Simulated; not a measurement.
Structure relaxation of BaIn3

Level of theory: DFT PBE, scalar-relativistic, plane waves, PAW. Cutoff 420 eV, Γ-centred k mesh, Gaussian smearing, no spin polarisation in the final step.

The start puts BaIn3 on the AlF3 structure type (R-3c, No. 167), with Ba in place of Al, In in place of F, at a guessed volume.

```
CELL_PARAMETERS angstrom
3.45873 1.99690 5.82064
-3.45873 1.99690 5.82064
0.00000 -3.99379 5.82064
ATOMIC_POSITIONS crystal
Ba 0.50000 0.50000 0.50000
Ba 0.00000 0.00000 0.00000
In 0.17750 0.32250 0.75000
In 0.75000 0.17750 0.32250
In 0.32250 0.75000 0.17750
In 0.82250 0.67750 0.25000
In 0.25000 0.82250 0.67750
In 0.67750 0.25000 0.82250
```

Cell and atoms relax at zero pressure; the relaxation can't lower the symmetry of the start. After a coarse first stage the cell is made exact in the group found at 0.06 Å.

Formation energies are uncorrected and refer to the elements' standard structures at the same level.

**Question.** What does it relax into?

**Answer.** It keeps R-3c (No. 167), but not the shape of the type it started on. Conventional cell: a = 8.359 Å, c = 13.300 Å. Ba is coordinated by 6 In at 3.55 Å and 6 In at 3.79 Å; In has 4 In at 3.16–3.32 Å, 2 Ba at 3.55 Å, 2 Ba at 3.79 Å and 4 In at 4.04 Å.

```
Ba In
1.0
     4.17954    2.41306    4.43326
    -4.17954    2.41306    4.43326
     0.00000   -4.82612    4.43326
Ba In
2 6
Direct
  0.50000 0.50000 0.50000
  0.00000 0.00000 0.00000
  0.96800 0.53200 0.75000
  0.75000 0.96800 0.53200
  0.53200 0.75000 0.96800
  0.03200 0.46800 0.25000
  0.25000 0.03200 0.46800
  0.46800 0.25000 0.03200
```

**Question.** What are its volume, energy, density and gap?

**Answer.** The volume per atom is 33.53 Å³, the density is 5.96 g/cm³ and the energy over the elements is -0.24 eV/atom. The gap on the 6×6×6 mesh is 0 eV (a metal).

The final run used a 6×6×6 mesh on its 8-atom cell and 0.10 eV smearing. The k mesh leaves about 4 meV/atom of noise in metals. Symmetry constrained the relaxation, so the result can be a saddle point. The steps took of the order of 6 core-minutes in all.